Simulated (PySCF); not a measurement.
Does the answer move with the share of exact exchange?

Species: ethyl vinyl ether, C4H8O.
InChI=1S/C4H8O/c1-3-5-4-2/h3H,1,4H2,2H3

Torsions of this conformer, `[CH2:1]=[CH:2][O:3][CH2:4][CH3:5]`: C1–C2–O3–C4 0°, C2–O3–C4–C5 180°.

PySCF, def2-SVPD basis, density fitting, gas phase, PBE0-D3(BJ)/def2-SVP geometry; singlet excitations by full TDDFT with frozen cores, triplets by Tamm–Dancoff TDDFT and ionisation energies by ΔSCF, from the lowest of the holes tried. One functional is left out:

| functional | exact exchange (%) | HOMO energy (eV) | LUMO energy (eV) | lowest singlet excitation (eV) | lowest triplet excitation (eV) | mean polarisability (au) | vertical ionisation energy (eV) |
| --- | --- | --- | --- | --- | --- | --- | --- |
| LDA | 0 | -5.69 | -0.42 | 5.76 | 4.66 | 59.2 | 9.07 |
| PBE | 0 | -5.51 | -0.18 | 5.64 | 4.47 | 58.4 | 8.82 |
| B3LYP | 20 | -6.49 | 0.50 | 6.13 | 4.44 | 56.8 | 8.94 |
| BHandHLYP | 50 | -7.78 | 1.25 | 6.71 | 4.34 | 54.9 | 8.83 |

Predict the row of PBE0 (25 % exact exchange) by straight lines through the other rows, and check it.

```csv
property,line,computed,computed − line,"B3LYP (20 %), for comparison"
HOMO energy (eV),-6.69,-6.70,-0.01,-6.49
LUMO energy (eV),0.52,0.81,+0.29,0.50
lowest singlet excitation (eV),6.21,6.40,+0.19,6.13
lowest triplet excitation (eV),4.44,4.39,-0.05,4.44
mean polarisability (au),56.7,56.2,-0.5,56.8
vertical ionisation energy (eV),8.90,8.89,-0.01,8.94
```

Which of these properties follows the share of exact exchange most closely, and which least?

Most closely the HOMO energy, least the vertical ionisation energy; the correlations over the tabulated rows are HOMO energy -0.997, lowest singlet excitation 0.994, LUMO energy 0.984, mean polarisability -0.978, lowest triplet excitation -0.804, vertical ionisation energy -0.453. The HOMO energy moves by -0.436 eV for every 10 %. Functionals with the same share still differ in their other parts: at 0 % LDA and PBE differ by 0.18 eV in it.

Wall time of the runs with 13 atoms in the input: TDDFT LDA/def2-SVPD, 38 s; TDDFT BHandHLYP/def2-SVPD, 52 s; TDDFT PBE0/def2-SVPD, 53 s; TDDFT B3LYP/def2-SVPD, 53 s; TDDFT PBE/def2-SVPD, 60 s. They ran on one thread of Arm Neoverse N1. The times give a sense of scale, and aren't a controlled comparison. The hosts were shared with other jobs, which can slow a run.
